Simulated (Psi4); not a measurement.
# CHO2 (SMILES [O]C=O): UBLYP/cc-pVTZ

What is the energy change on altering one bond length of CHO2 at UBLYP/cc-pVTZ? 

Program for the calculation: Psi4 1.11.

1 further run of the same task is left out (set aside as unsound or not needed).

## (1) The molecule

CHO2 has 4 atoms, charge 0, and is taken as a doublet. As SMILES, `[O]C=O`. The coordinates come from a PBE0-D4/def2-TZVP relaxation.

Bond lengths: O1–C2 1.215 Å, C2–O3 1.215 Å, C2–H4 1.171 Å. Angles: O1–C2–O3 145.7°, O1–C2–H4 107.1°, O3–C2–H4 107.1°.

## (2) Energy and gradient at UBLYP/cc-pVTZ

File input.in:

```
memory 1600 MB

molecule {
  0 2
  O     -1.139100     0.040200     0.481900
  C     -0.004500    -0.097700     0.071000
  O      1.014500    -0.755200     0.138000
  H      0.184800     0.752600    -0.711300
  units angstrom
  symmetry c1
}

set basis cc-pVTZ
set reference uks
set puream true
set e_convergence 1e-09
set d_convergence 1e-08
set scf_type pk
set dft_radial_points 99
set dft_spherical_points 590
set maxiter 200

gradient('blyp')
```

Launch:

```bash
$ psi4 -i input.in -o input.out -n 1
```

input.out:

```text
[...]
  Running in c1 symmetry.
[...]
  Nuclear repulsion =   63.539037247941266
[...]
  Multiplicity = 2
[...]
  Nalpha       = 12
  Nbeta        = 11
[...]
    Number of basis functions: 104
[...]
   @UKS iter   1:  -188.96743948990132   -1.39137e-01   6.67694e-03 DIIS/ADIIS
[...]
   @UKS iter  12:  -189.14070961960749   -2.70006e-12   3.57656e-09 DIIS
[...]
   @S^2 Observed:                7.531640607E-01
[...]
    Orbital Energies [Eh]
    ---------------------
    Alpha Occupied:
       1A    -18.840571     2A    -18.840554     3A    -10.070542
       4A     -1.042949     5A     -0.985558     6A     -0.566808
       7A     -0.473433     8A     -0.449722     9A     -0.434304
      10A     -0.315427    11A     -0.310349    12A     -0.280129
    Alpha Virtual:
      13A     -0.037217    14A      0.022125    15A      0.102667
      16A      0.173672    17A      0.231502    18A      0.285784
      19A      0.294966    20A      0.373268    21A      0.439786
      22A      0.495217    23A      0.503323    24A      0.512809
      25A      0.530595    26A      0.555711    27A      0.635044
[...]
  @UKS Final Energy:  -189.14070961960749
   => Energetics <=
    Nuclear Repulsion Energy =             63.5390372479412662
    One-Electron Energy =                -384.1167050112817378
    Two-Electron Energy =                 154.3157185469394790
    DFT Exchange-Correlation Energy =     -22.8787604032065097
    Empirical Dispersion Energy =           0.0000000000000000
    VV10 Nonlocal Energy =                  0.0000000000000000
    Total Energy =                       -189.1407096196074917
[...]
 Multipole Moments:
 ------------------------------------------------------------------------------------
     Multipole            Electronic (a.u.)      Nuclear  (a.u.)        Total (a.u.)
 ------------------------------------------------------------------------------------
 L = 1.  Multiply by 2.5417464519 to convert [e a0] to [Debye]
 Dipole X            :         -0.1215603            0.2118088            0.0902485
 Dipole Y            :         -0.5464492            0.9515203            0.4050712
 Dipole Z            :          0.5027122           -0.8753769           -0.3726647
 Magnitude           :                                                    0.5577691
[...]
  -Total Gradient:
     Atom            X                  Y                   Z
    ------   -----------------  -----------------  -----------------
       1        0.029255124247    -0.002723075193    -0.011280453667
       2       -0.002812527784    -0.012769254347     0.011744714759
       3       -0.025963557641     0.017687954674    -0.002476553473
       4       -0.000478620468    -0.002193751000     0.002010574786
[...]
```

Wall time 19 s (1 thread of Intel Xeon 6975P-C (Granite Rapids), shared host); peak memory 0.66 GiB.

## (3) The distorted shape at the same level

File cho2.xyz:

```xyz
4
CHO2
O     -1.479446     0.081566     0.605158
C     -0.004500    -0.097700     0.071000
O      1.014500    -0.755200     0.138000
H      0.184800     0.752600    -0.711300
```

File cho2_ase.py:

```python
import numpy as np
from ase.calculators.psi4 import Psi4
from ase.io import read

atoms = read('cho2.xyz')
calc = Psi4(atoms=atoms, method='blyp', basis='cc-pVTZ', memory='1600MB', num_threads=1, charge=0, multiplicity=2, label='calc', reference='uks')
calc.psi4.set_options({'puream': True, 'e_convergence': 1e-09, 'd_convergence': 1e-08, 'scf_type': 'pk', 'dft_radial_points': 99, 'dft_spherical_points': 590, 'maxiter': 200})
atoms.calc = calc

forces = atoms.get_forces()
print(f'energy: {atoms.get_potential_energy():.6f} eV')
print('forces / eV A^-1')
print(np.round(forces, 5))
```

Launch:

```bash
$ python cho2_ase.py
```

calc.dat:

```text
[...]
  Running in c1 symmetry.
[...]
  Nuclear repulsion =   56.496824462452295
[...]
  Multiplicity = 2
[...]
  Nalpha       = 12
  Nbeta        = 11
[...]
    Number of basis functions: 104
[...]
   @UKS iter   1:  -188.94542555012728   -4.81536e-01   6.06260e-03 ADIIS/DIIS
[...]
   @UKS iter  15:  -189.08707837407093   -6.59384e-12   6.59858e-09 DIIS
[...]
   @S^2 Observed:                7.544227455E-01
[...]
    Orbital Energies [Eh]
    ---------------------
    Alpha Occupied:
       1A    -18.870012     2A    -18.850057     3A    -10.090190
       4A     -1.018021     5A     -0.900109     6A     -0.565225
       7A     -0.457107     8A     -0.436213     9A     -0.404728
      10A     -0.330734    11A     -0.298472    12A     -0.284047
    Alpha Virtual:
      13A     -0.092656    14A     -0.027871    15A      0.022416
      16A      0.153726    17A      0.225408    18A      0.245227
      19A      0.280409    20A      0.356718    21A      0.434191
      22A      0.465474    23A      0.494122    24A      0.504663
      25A      0.541887    26A      0.563041    27A      0.621582
[...]
  @UKS Final Energy:  -189.08707837407093
   => Energetics <=
    Nuclear Repulsion Energy =             56.4968244624522953
    One-Electron Energy =                -370.2865672818027178
    Two-Electron Energy =                 147.4023843070079351
    DFT Exchange-Correlation Energy =     -22.6997198617284468
    Empirical Dispersion Energy =           0.0000000000000000
    VV10 Nonlocal Energy =                  0.0000000000000000
    Total Energy =                       -189.0870783740709271
[...]
 Multipole Moments:
 ------------------------------------------------------------------------------------
     Multipole            Electronic (a.u.)      Nuclear  (a.u.)        Total (a.u.)
 ------------------------------------------------------------------------------------
 L = 1.  Multiply by 2.5417464519 to convert [e a0] to [Debye]
 Dipole X            :         -0.1375032            0.3247509            0.1872477
 Dipole Y            :         -0.5861577            0.9377932            0.3516356
 Dipole Z            :          0.5425165           -0.9162794           -0.3737629
 Magnitude           :                                                    0.5462674
[...]
  -Total Gradient:
     Atom            X                  Y                   Z
    ------   -----------------  -----------------  -----------------
       1       -0.096702754583     0.016304112376     0.031300388111
       2        0.033096126261    -0.029273064575     0.008662609273
       3        0.035057961602     0.006618451377    -0.021593317629
       4        0.028553740080     0.006349745582    -0.018371402688
[...]
```

Standard output:

```text
Memory set to   1.490 GiB by Python driver.
  Threads set to 1 by Python driver.

  Memory set to   1.490 GiB by Python driver.
  Threads set to 1 by Python driver.
energy: -5145.321482 eV
forces / eV A^-1
[[ 4.97266 -0.83839 -1.60953]
 [-1.70187  1.50528 -0.44545]
 [-1.80275 -0.34033  1.11037]
 [-1.46829 -0.32652  0.9447 ]]
```

It took 21 s on 1 thread of Intel Xeon 6975P-C (Granite Rapids), shared host; peak memory 0.67 GiB.

## (4) Outcome

At UBLYP/cc-pVTZ:

```
                                                         quantity          value
                                        first shape: total energy  -189.14071 Eh
                                       first shape: dipole moment         1.42 D
                  first shape: HOMO energy (highest over α and β)       -7.62 eV
                   first shape: LUMO energy (lowest over α and β)       -6.27 eV
                                                first shape: ⟨S²⟩          0.753
                            first shape: largest force on an atom     1.620 eV/Å
                                    distorted shape: total energy  -189.08708 Eh
                                   distorted shape: dipole moment         1.39 D
              distorted shape: HOMO energy (highest over α and β)       -7.52 eV
               distorted shape: LUMO energy (lowest over α and β)       -6.44 eV
                                            distorted shape: ⟨S²⟩          0.754
                        distorted shape: largest force on an atom     5.293 eV/Å
energy change with the O1–C2 bond stretched from 1.215 to 1.579 Å       1.459 eV
```

What this shows: With the O1–C2 bond stretched from 1.215 to 1.579 Å the energy rises by 1.46 eV (141 kJ/mol). The first shape isn't relaxed at this level, so the change isn't measured from a minimum. The largest force (first shape) is 1.62 eV/Å: the shape isn't a stationary point for this species at this level.
